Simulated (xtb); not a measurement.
xtb was given this input:
```
$ xtb mol.xyz --gfn 0 --chrg 1 --uhf 1 --json

# file mol.xyz
6

C      0.02026430     0.75833993     0.00748046
C     -0.02026430    -0.75833993    -0.00748046
O      1.03960208     1.38537393     0.03158832
H     -0.97907997     1.22841153    -0.00597192
O     -1.03960208    -1.38537393    -0.03158832
H      0.97907997    -1.22841153     0.00597192
```

Q: What partial charges in atom order does GFN0-xTB (xtb) give?

A: C1 0.30, C2 0.30, O3 -0.08, H4 0.28, O5 -0.08, H6 0.28

Q: What total energy does GFN0-xTB give?

A: -9.997283 Ha
